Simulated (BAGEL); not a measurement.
# C3H2N2 (SMILES N#CC1=NC1): B3LYP/6-31G(d) (density fitting with qzvpp-jkfit, spherical functions)

What is the energy change on altering one bond length of C3H2N2 at B3LYP/6-31G* (density fitting with qzvpp-jkfit, spherical functions)? 

The results are computed with BAGEL 1.2.2.

### Step 1. The system as given

C3H2N2 has 7 atoms, charge 0, and is taken as a singlet. SMILES: `N#CC1=NC1`. Geometry: relaxed at GFN2-xTB.

Bond lengths: N1–C2 1.149 Å, C2–C3 1.378 Å, C3–N4 1.262 Å, C3–C5 1.466 Å, N4–C5 1.481 Å, C5–H6 1.082 Å, C5–H7 1.082 Å. Some angles: N1–C2–C3 178.7°, C2–C3–N4 148.2°, C2–C3–C5 146.5°, N4–C3–C5 65.2°, C3–N4–C5 64.1°, C3–C5–N4 50.7°, C3–C5–H6 119.5°, C3–C5–H7 119.4°, N4–C5–H6 117.5°, N4–C5–H7 117.5°.

### Step 2. The energy at B3LYP/6-31G(d) (density fitting with qzvpp-jkfit, spherical functions)

Input file dft.json:

```json
{ "bagel": [

{
  "title": "molecule",
  "basis": "6-31gs.json",
  "df_basis": "qzvpp-jkfit",
  "angstrom": "true",
  "geometry": [
    { "atom": "N", "xyz": [       0.119930,      -2.270070,       1.571070 ] },
    { "atom": "C", "xyz": [       0.037570,      -1.437680,       0.784010 ] },
    { "atom": "C", "xyz": [      -0.056340,      -0.418140,      -0.137920 ] },
    { "atom": "N", "xyz": [      -0.251230,      -0.068610,      -1.334340 ] },
    { "atom": "C", "xyz": [       0.007880,       1.027580,      -0.373500 ] },
    { "atom": "H", "xyz": [       0.971630,       1.516600,      -0.420650 ] },
    { "atom": "H", "xyz": [      -0.829440,       1.650320,      -0.088680 ] }
  ]
},

{ "title": "ks", "xc_func": "b3lyp" },

{ "title": "print", "file": "orbitals.molden", "orbitals": "true" }

]}
```

The basis set 6-31G* is read from a file made from the Basis Set Exchange's data (not shown).

Launch:

```bash
$ BAGEL_NUM_THREADS=1 BAGEL dft.json > dft.out
```

Output:

```text
* using 1 threads per process

  ===============================================================
  ===============================================================

  *** Geometry ***

  { "atom" : "N", "xyz" : [      0.226635,     -4.289811,      2.968892 ] },
  { "atom" : "C", "xyz" : [      0.070997,     -2.716821,      1.481564 ] },
  { "atom" : "C", "xyz" : [     -0.106467,     -0.790170,     -0.260631 ] },
  { "atom" : "N", "xyz" : [     -0.474756,     -0.129654,     -2.521537 ] },
  { "atom" : "C", "xyz" : [      0.014891,      1.941845,     -0.705813 ] },
  { "atom" : "H", "xyz" : [      1.836115,      2.865959,     -0.794913 ] },
  { "atom" : "H", "xyz" : [     -1.567414,      3.118653,     -0.167581 ] },

  Number of auxiliary basis functions:      415

  Since a DF basis is specified, we compute 2- and 3-index integrals:
    o Being stored without compression. Storage requirement is 0.018 GB

  Number of basis functions:       74
  Number of electrons      :       34

    * METHOD: MOLECULE                             0.13

  *** Kohn-Sham DFT ***

    * Removing 12928 points whose weight is below 1.00e-10
    * Grid points: 91414

  === Nuclear Repulsion ===
   132.2361054969

       - DIIS with orbital gradients will be used.

  === KS iteration (b3lyp / 6-31gs.json) ===
      0       -190.58428564          0.15522934           0.19
      1       -178.81332810          0.16762493           0.18
      2       -169.01874822          0.22940540           0.18
      3       -214.41912158          0.12947406           0.18
      4       -215.11670722          0.12964298           0.18
      5       -221.55749667          0.07998622           0.18
      6       -220.78347943          0.09241167           0.18
      7       -205.53547698          0.17436378           0.18
      8       -223.82220475          0.05576252           0.18
      9       -224.58341481          0.03200310           0.18
     10       -224.89113068          0.00704309           0.18
     11       -224.88752230          0.00741658           0.18
     12       -224.90525724          0.00193883           0.18
     13       -224.90667203          0.00059206           0.19
     14       -224.90677814          0.00013885           0.19
     15       -224.90678195          0.00008506           0.19
     16       -224.90678410          0.00003096           0.18
     17       -224.90678425          0.00001989           0.18
     18       -224.90678437          0.00000503           0.18
     19       -224.90678438          0.00000118           0.18
     20       -224.90678438          0.00000075           0.18
     21       -224.90678438          0.00000029           0.18
     22       -224.90678438          0.00000014           0.19
     23       -224.90678438          0.00000006           0.19
     24       -224.90678438          0.00000008           0.19
     25       -224.90678438          0.00000001           0.18
     26       -224.90678438          0.00000000           0.18
    * SCF iteration converged.

    * Permanent dipole moment:
           (   -0.067455,    -0.962053,     0.026026) a.u.

    * METHOD: KS                                   5.31

    * METHOD: PRINT                                0.01

  ===============================================================
```

It took 5.7 s on 1 thread of Arm Neoverse V2, shared host; peak memory 0.32 GiB.

### Step 3. The distorted shape at the same level

Input file input.json:

```json
{ "bagel" : [

{
  "title" : "molecule",
  "basis" : "6-31gs.json",
  "df_basis" : "qzvpp-jkfit",
  "angstrom" : true,
  "geometry" : [
    { "atom" : "N", "xyz" : [    0.134014,   -2.422979,    1.709340 ] },
    { "atom" : "C", "xyz" : [    0.051654,   -1.590589,    0.922280 ] },
    { "atom" : "C", "xyz" : [   -0.056340,   -0.418140,   -0.137920 ] },
    { "atom" : "N", "xyz" : [   -0.251230,   -0.068610,   -1.334340 ] },
    { "atom" : "C", "xyz" : [    0.007880,    1.027580,   -0.373500 ] },
    { "atom" : "H", "xyz" : [    0.971630,    1.516600,   -0.420650 ] },
    { "atom" : "H", "xyz" : [   -0.829440,    1.650320,   -0.088680 ] }
  ]
},
{
  "title" : "ks",
  "xc_func" : "b3lyp"
},
{
  "title" : "print",
  "file" : "orbitals.molden",
  "orbitals" : true
}

]}
```

The basis set 6-31G* is read from a file made from the Basis Set Exchange's data (not shown).

Launch:

```bash
$ BAGEL_NUM_THREADS=1 BAGEL input.json > input.out
```

Output:

```text
* using 1 threads per process

  ===============================================================
  ===============================================================

  *** Geometry ***

  { "atom" : "N", "xyz" : [      0.253250,     -4.578767,      3.230184 ] },
  { "atom" : "C", "xyz" : [      0.097612,     -3.005778,      1.742857 ] },
  { "atom" : "C", "xyz" : [     -0.106467,     -0.790170,     -0.260631 ] },
  { "atom" : "N", "xyz" : [     -0.474756,     -0.129654,     -2.521537 ] },
  { "atom" : "C", "xyz" : [      0.014891,      1.941845,     -0.705813 ] },
  { "atom" : "H", "xyz" : [      1.836115,      2.865959,     -0.794913 ] },
  { "atom" : "H", "xyz" : [     -1.567414,      3.118653,     -0.167581 ] },

  Number of auxiliary basis functions:      415

  Since a DF basis is specified, we compute 2- and 3-index integrals:
    o Being stored without compression. Storage requirement is 0.018 GB

  Number of basis functions:       74
  Number of electrons      :       34

    * METHOD: MOLECULE                             0.13

  *** Kohn-Sham DFT ***

    * Removing 12664 points whose weight is below 1.00e-10
    * Grid points: 91678

  === Nuclear Repulsion ===
   127.8191965410

       - DIIS with orbital gradients will be used.

  === KS iteration (b3lyp / 6-31gs.json) ===
      0       -190.56003080          0.15836633           0.20
      1       -153.75585416          0.20430098           0.19
      2       -173.75339408          0.19267209           0.19
      3       -216.01877344          0.12814633           0.19
      4       -221.98974944          0.08299713           0.19
      5       -224.78736161          0.01703827           0.19
      6       -224.74752493          0.02080802           0.19
      7       -224.88867616          0.00209765           0.19
      8       -224.88986782          0.00089137           0.19
      9       -224.89013391          0.00018288           0.19
     10       -224.89014053          0.00012780           0.19
     11       -224.89014555          0.00001514           0.20
     12       -224.89014564          0.00000269           0.20
     13       -224.89014565          0.00000092           0.20
     14       -224.89014565          0.00000031           0.20
     15       -224.89014565          0.00000008           0.19
     16       -224.89014565          0.00000003           0.19
     17       -224.89014565          0.00000001           0.19
     18       -224.89014565          0.00000000           0.19
    * SCF iteration converged.

    * Permanent dipole moment:
           (   -0.063893,    -1.014625,     0.066474) a.u.

    * METHOD: KS                                   4.03

    * METHOD: PRINT                                0.01

  ===============================================================
```

Wall time 4.5 s (1 thread of Arm Neoverse V2, shared host); peak memory 0.32 GiB.

### Step 4. Summary of results

Level: B3LYP/6-31G* (density fitting with qzvpp-jkfit, spherical functions).

| quantity | value |
| --- | --- |
| first shape: total energy | -224.90678 Eh |
| first shape: dipole moment | 2.45 D |
| first shape: HOMO energy | -8.15 eV |
| first shape: LUMO energy | -2.64 eV |
| first shape: HOMO–LUMO gap | 5.51 eV |
| distorted shape: total energy | -224.89015 Eh |
| distorted shape: dipole moment | 2.59 D |
| distorted shape: HOMO energy | -8.27 eV |
| distorted shape: LUMO energy | -2.31 eV |
| distorted shape: HOMO–LUMO gap | 5.96 eV |
| energy change with the C2–C3 bond stretched from 1.378 to 1.584 Å | 0.453 eV |

**Reading.** With the C2–C3 bond stretched from 1.378 to 1.584 Å the energy rises by 0.45 eV (43.7 kJ/mol). The first shape isn't relaxed at this level, so the change isn't measured from a minimum.
